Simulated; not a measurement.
**Rock-salt YN: smallest direct gap on the k points sampled by level of theory**

No measured value is used here.

All levels are at the same fixed cell, a = 4.877 Å.

Problem. Put these levels in order of the smallest direct gap on the k points sampled that they give for rock-salt YN, smallest first: Hartree–Fock, LDA+SOC, PBE0+SOC, dielectric-dependent PBE hybrid.

Solution. LDA+SOC (0.42 eV), dielectric-dependent PBE hybrid (1.02 eV), PBE0+SOC (2.13 eV), Hartree–Fock (8.38 eV)

At these levels the smallest gap is indirect and lower: Hartree–Fock 7.73, PBE0+SOC 1.70, LDA+SOC 0.07, dielectric-dependent PBE hybrid 0.61 eV. Computed values are for a static lattice. Levels without +SOC have no spin–orbit coupling; where heavier elements are present it shifts gaps, mostly down, and can invert bands.  Values are at the measured cell. Cutoffs and k meshes differ between the levels. The program's density-functional and Hartree–Fock values are scalar-relativistic unless marked +SOC, with PAW data made under PBE.
